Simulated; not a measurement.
We consider wurtzite BeO, described by G0W0@HSE06 (unnamed code hard PAW, contour deformation).

The cell has the measured lattice parameters. Conventional cell: a = 2.6980 Å, b = 2.6980 Å, c = 4.3800 Å, α = 90.00°, β = 90.00°, γ = 120.00°.

The quasiparticle gap at Γ at a fixed k mesh 3×3×2:

| response cutoff | value (eV) |
|---|---|
| 250 eV, 455 empty bands | 11.301 |
| 300 eV, 599 empty bands | 11.339 |
| 400 eV, 921 empty bands | 11.381 |
| 500 eV, 1288 empty bands | 11.402 |

### Question
Taking the value to converge with the response cutoff E as E^(−3/2), extrapolate from the last two rows.

### Answer
With y = y∞ + c/w and weights w = 8000 and 11180 for the last two rows, y∞ = (w2 y2 − w1 y1)/(w2 − w1) = (11180 × 11.402 − 8000 × 11.381)/3180 = 11.455 eV, which lies 0.053 beyond the last row. Successive pairs of rows give 11.460, 11.459, 11.455. The limit also hangs on the law assumed, so its last digits aren't firm.

The other settings are not extrapolated, so this is the limit in one setting alone.

Note: GW on a hybrid start was not checked against another program.
